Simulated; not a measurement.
We consider CsCl-type TlCl, described by r²SCAN (PAW).

Run with plane-wave cutoff 600 eV, 6×6×6 k mesh, finite displacements, scalar-relativistic PAW data made under PBE.

The cell has the measured lattice parameters. Conventional cell: a = 3.8416 Å, b = 3.8416 Å, c = 3.8416 Å, α = 90.00°, β = 90.00°, γ = 90.00°.

Harmonic phonon frequencies (cm⁻¹; i marks an imaginary mode; at Γ without the LO shift):

```csv
q point,frequencies
Γ,[?]
X,[?]
M,9i 45 45 69 89 89
R,44 44 44 134 134 134
```

Complete the blanks.


- Γ, frequencies: 0 0 0 45 45 45
- X, frequencies: 13 13 70 86 86 166

With the long-range field the LO mode at Γ lies at 161 cm⁻¹.

Note: the cell isn't this level's own, so it is under some stress, which shifts stiffness and frequencies.
